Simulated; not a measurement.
Input:

Input:
```yaml
crystal:
  periodic: [false, false, false]
  atoms:
    - {symbol: C, position_ang: [1.17178753, -0.40786818, 0.00814112]}
    - {symbol: C, position_ang: [0.00377973, 0.55379578, -0.00922938]}
    - {symbol: O, position_ang: [-1.19926796, -0.21360277, 0.00218953]}
    - {symbol: H, position_ang: [-1.95146033, 0.38657997, -0.00867812]}
    - {symbol: H, position_ang: [0.04636729, 1.21437980, 0.86589957]}
    - {symbol: H, position_ang: [0.04839412, 1.18483951, -0.90579449]}
    - {symbol: H, position_ang: [2.11638052, 0.13933088, 0.00009803]}
    - {symbol: H, position_ang: [1.13951779, -1.03119502, 0.90289190]}
    - {symbol: H, position_ang: [1.14154074, -1.06067865, -0.86540354]}
basis:
  gaussian:
    orbitals: def2-TZVPD
hamiltonian:
  xc: {name: wB97X}
total_charge: -1
magnetization: {spin_polarized: true, initial_magnetization: 1}
```

Problem. Which total energy does the run end on?

Solution. -155.00444 Eh (wB97X/def2-TZVPD). The basis has 168 functions. The system is ethanol with one extra electron (an unrestricted doublet) at a fixed geometry. Ethanol has no bound valence anion: the extra electron is held in by the finite basis, so this energy is specific to the basis and is not that of a stable anion.
